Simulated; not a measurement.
The input, for the program:

```yaml
crystal:
  periodic: [false, false, false]
  atoms:
    - {symbol: Cl, position_ang: [-0.768772, 0.000000, 0.000000]}
    - {symbol: H, position_ang: [0.644228, 0.000000, 0.000000]}
    - {symbol: B, position_ang: [1.994228, 0.000000, 0.000000]}
    - {symbol: H, position_ang: [2.503301, 0.000000, 1.077008]}
    - {symbol: H, position_ang: [2.503301, 0.000000, -1.077008]}
basis:
  gaussian: {orbitals: cc-pVDZ}
magnetization: {spin_polarized: false, initial_magnetization: 1}
correlation: {active_space: {ras: {orbitals: [6, 1, 34], electrons: 33, max_holes: 2, max_particles: 2}, fixed_orbitals: true}}
accuracy: high
output: {forces: true}
```

```sh
$ dft run in.yaml --threads 1 --pin off --events-out ev --progress --plain --max-ram 2393MiB
```

Task: One thing in this input was set wrong on purpose, beside settings that are merely unusual. What is the gravest fault, and what does the program do?

Result: Electron count of the space is wrong. How the run ends: stopped by an error.
```
999 factors; integrals over basis functions are off by at most 4.0e-9 eV
mean field evaluation 1: about -13218.7374 eV, gradient 1.3e1 eV
mean field evaluation 2: about -13218.7572 eV, gradient 1.4e1 eV
mean field evaluation 4: about -13219.8093 eV, gradient 1.6e0 eV
mean field evaluation 8: about -13219.8261 eV, gradient 3.2e-4 eV
mean field -13219.82612665 eV, -485.8196494345 hartree, gradient 6.6e-8 eV, S^2 0.750000; 0 other end points of the search recorded, 0 dependent functions left out
reference -13219.82612665 eV, -485.8196494345 hartree; 13, 12 occupied and 34, 35 virtual orbitals, 999 factors
Error: 33 electrons in 41 orbitals form no window around the highest filled level of the reference
```

The run behind this (5 atoms in its input) lasted 0.6 s of wall time on one thread of Arm Neoverse V1. The host was shared with other jobs. The program was a development build.
